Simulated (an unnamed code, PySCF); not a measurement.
Species: potassium atom, K (charge 0, doublet).

Total electronic energies in hartree. Correlated levels leave the core frozen unless marked. UHF or UKS for open shells. Spin-orbit coupling is left out. Frozen are the shells of the preceding noble gas and the d and f shells that filled before the atom's block. The outer core of K, Ca and their heavier congeners is not correlated, a term that matters for these elements. No relativistic terms. Basis-set limits of correlation are two-point, X^-3; Hartree-Fock from the larger set.

```tsv
level	program	energy (Eh)
HF/6-31G	unnamed code	-599.11995
RI-HF/def2-TZVPPD	unnamed code	-599.15337
BLYP/def2-TZVPD	unnamed code	-599.90738
PBE0/STO-3G	unnamed code	-593.60588
PBE0/def2-QZVPP	unnamed code	-599.75157
M06-2X/def2-TZVPD	PySCF	-599.89847
CAM-B3LYP/def2-TZVPD	PySCF	?
B2GP-PLYP/def2-TZVPD	unnamed code	?
RPA@PBE/def2-TZVPP	unnamed code	-599.16509
MP2/6-31G*	unnamed code	-599.11996
MP2/def2-TZVPPD	unnamed code	-599.15337
MP2/def2-QZVPP	unnamed code	-599.16459
CCSD/def2-SVP	unnamed code	-599.07743
CCSD/def2-TZVPPD	unnamed code	-599.15337
CCSD(T)/CBS(def2-TZVPPD,def2-QZVPPD)	unnamed code	-599.1646
```

Task: Fill in the missing entries.

Result: 
- CAM-B3LYP/def2-TZVPD, energy (Eh): -599.93094
- B2GP-PLYP/def2-TZVPD, energy (Eh): -599.64252

The unnamed code is a quantum-chemistry and plane-wave program.
